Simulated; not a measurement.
C2H6N2S can be A, `CNC(N)=S`, or B, `NC/N=C/S`.

Computed with an electronic-structure code on PBE0-D4/def2-TZVP structures; ΔE is electronic, products minus reactants. CBS: MP2 limit from def2 TZ/QZ plus the TZ coupled-cluster correction, frozen cores. Functionals use def2-TZVPP. B3LYP here is the variant with VWN-RPA as its local correlation; programs differ in this. One conformer a species, not always the lowest.

(1) Which is lower in electronic energy at CCSD(T)/CBS, and by how much? (Estimate.)

(2) Give E(B) − E(A) in kcal/mol with PBE0-D4, ωB97M-V, CCSD(T)/def2-TZVPP, B3LYP, PBE-D4, r2SCAN-D4, HF/def2-TZVPP. (Best estimate.)

Largest T1 diagnostic: 0.015.

## Answers

(1) Computed: A, by 23.0 kcal/mol.

(2) Computed: PBE0-D4 26.5, ωB97M-V 25.1, CCSD(T)/def2-TZVPP 21.7, B3LYP 24.2, PBE-D4 25.0, r2SCAN-D4 26.5, HF/def2-TZVPP 25.1. None reverses the order clearly.

The D4 term adds +0.9 kcal/mol with B3LYP and +0.4 kcal/mol with PBE0; it sums over pairs of atoms, weighted by their polarisabilities, and B3LYP, whose exchange is more repulsive, gets the larger term. In def2-TZVPP, CCSD(T) changes the Hartree–Fock value by −3.4 kcal/mol (the triples alone add −0.2 kcal/mol) and MP2 changes it by −1.1 kcal/mol.

Wall times of runs on species here (11 atoms): PBE-D4/def2-TZVPP single point (2 runs), 1.8 to 2.9 s each; CCSD(T)/def2-TZVPP single point (2 runs), 1.8 to 2.8 min each. They ran on 4 threads of Arm Neoverse V1 or Arm Neoverse V2. The hosts were shared, and the program was a development build.
